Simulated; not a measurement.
Stretching the N1–O2 bond in NO (multiplicity 2 held). Energies count from the point at 1.145 Å.


Unrestricted levels (U-) break spin symmetry where that is lower.

Cores are frozen in the correlated methods.

Codes used: unnamed code (Gaussian orbitals).

Energies in kcal/mol.

| R (Å) | U-MP2/cc-pVDZ | U-SCS-MP2/cc-pVDZ | U-CCSD/cc-pVDZ | U-CCSD(T)/cc-pVDZ |
|---|---|---|---|---|
| 0.916 | 141.0 | 139.6 | 138.5 | 141.5 |
| 1.030 | 28.8 | 28.1 | 27.7 | 29.5 |
| 1.145 | 0.0 | 0.0 | 0.0 | 0.0 |
| 1.259 | 36.5 | 36.2 | 9.7 | 8.6 |
| 1.374 | 65.8 | 64.7 | 34.0 | 31.4 |
| 1.546 | 102.2 | 100.4 | 73.2 | 71.1 |
| 1.717 | 129.8 | 127.9 | 100.7 | 101.2 |
| 2.004 | 138.8 | 136.2 | 120.3 | 124.2 |
| 2.290 | 138.6 | 135.7 | 124.0 | 129.4 |
| 2.633 | 138.4 | 135.2 | 124.5 | 130.5 |
| 3.091 | 138.5 | 135.3 | 124.8 | 130.8 |
| 3.664 | 138.7 | 135.5 | 125.1 | 131.1 |
| 4.580 | 138.8 | 135.6 | 125.2 | 131.2 |

Doubts at one or more of the structures used: a spin-contaminated determinant (U-MP2/cc-pVDZ, U-SCS-MP2/cc-pVDZ, U-CCSD/cc-pVDZ, U-CCSD(T)/cc-pVDZ); T1 above 0.05 (U-CCSD/cc-pVDZ, U-CCSD(T)/cc-pVDZ); the program's own flag: large difference (U-CCSD/cc-pVDZ, U-CCSD(T)/cc-pVDZ).

The program is a first-principles code.
